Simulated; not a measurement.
The same path of AlH4NO + H2 (9 atoms, charge 0, multiplicity 1) was run twice with different band settings. Lost on the way: H8–H9. Made: Al1–H8, N2–H9.

Computed with RKS PBE-D4/def2-SVP.

Relaxed end points:

```xyz
9
Properties=species:S:1:pos:R:3
Al -0.076 -0.643 0.041
N 0.023 -0.168 1.762
H -0.801 -0.068 2.359
H 0.868 0.005 2.313
O 1.315 -0.857 -0.946
H 2.234 -0.768 -0.652
H -1.486 -0.883 -0.641
H -0.262 3.162 1.532
H -0.197 2.392 1.543
```

```xyz
9
Properties=species:S:1:pos:R:3
Al -0.127 0.434 -0.050
N -0.062 0.322 2.011
H -0.777 -0.275 2.447
H 0.859 -0.134 2.125
O 1.443 -0.376 -0.079
H 1.905 -0.604 -0.900
H -1.428 -0.446 -0.428
H -0.151 2.026 -0.322
H -0.044 1.223 2.507
```

Common settings: spring 5.0 eV/Å²; optimiser quadratic models (default); start path through a guess of the saddle point; force threshold 0.05 eV/Å; iteration limit 60; end points relaxed.

| run | movable images | climbing image |
| --- | --- | --- |
| 1 | 5 | yes |
| 2 | 4 | no |

(1) What does each run give, and how far can it be trusted?

Answers

(1) Run 1: converged after 37 iterations, highest image 0.607 eV above the first end. A vibrational analysis at the climbing image gives one clearly imaginary mode, 1010i cm⁻¹: a first-order saddle point.
Run 2: converged after 23 iterations, highest image 0.599 eV above the first end. No image climbed, so the highest image needn't sit at the top of the path.
The orbitals stay closed-shell, which can raise the energy where a bond breaks towards radicals; this wasn't checked here.

Wall times: PBE-D4/def2-SVP relaxation (2 runs, 9 atoms), 16 to 21 s each; PBE-D4/def2-SVP vibrational analysis, 33 s; PBE-D4/def2-SVP path search (2 runs, 9 atoms), 89 s to 2.8 min each. They ran on 2 threads of Arm Neoverse V2. Launch command: `dft run input.yaml --threads 2 --pin off --max-ram 3072MiB --backend cpu --events-out ev --progress --plain --runs-dir out`. This isn't a like-for-like benchmark. The hosts were shared with other jobs. The program was a development build.
